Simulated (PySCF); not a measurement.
Compound: 1,1,1,2-tetrachloroethane, C2H2Cl4.
SMILES: `ClCC(Cl)(Cl)Cl`

The closed-shell SCF was solved with PySCF and density fitting under several settings on one GFN2-xTB geometry (grid level 2 and gas phase unless stated).

| settings | basis functions | SCF cycles | E (Eh) | HOMO (eV) | LUMO (eV) | dipole (D) |
| --- | --- | --- | --- | --- | --- | --- |
| PW91/pcSseg-1, energy threshold 1e-11 Eh | 140 | 12 | -1918.0541 | -7.45 | -2.03 | 1.55 |
| WP04/6-311+G(2d,p), grid level 3, energy threshold 1e-06 Eh | 206 | 8 | -1936.8875 | -9.90 | -3.36 | 1.51 |

Q: Estimate the row for these settings: PBE0/def2-SVPD, energy threshold 1e-06 Eh, fitting basis def2-qzvpp-jkfit.

A: 
```
                                                                 settings  basis functions  SCF cycles      E (Eh)  HOMO (eV)  LUMO (eV)  dipole (D)
PBE0/def2-SVPD, energy threshold 1e-06 Eh, fitting basis def2-qzvpp-jkfit              164           7  -1916.9053      -8.90      -1.04        1.51
```

Q: Over all rows, what range does the HOMO–LUMO gap span?

A: From 5.42 eV (PW91/pcSseg-1, energy threshold 1e-11 Eh) to 7.86 eV (PBE0/def2-SVPD, energy threshold 1e-06 Eh, fitting basis def2-qzvpp-jkfit). The functional of the narrowest has no exact exchange, that of the widest 25 % exact exchange.

All basis functions are spherical, in the Pople sets too. WP04 was designed for NMR shieldings or shifts; total energies of different functionals aren't comparable.

Conformer computed: `[Cl:1][CH2:2][C:3]([Cl:4])([Cl:5])[Cl:6]`: Cl1–C2–C3–Cl4 -61°.

Time and hardware: 3 timed runs behind this (inputs of 8 atoms) took 30 to 61 s of wall time each, on one thread (processor not recorded). Among them: PW91/pcSseg-1 NMR shielding, 44 s.
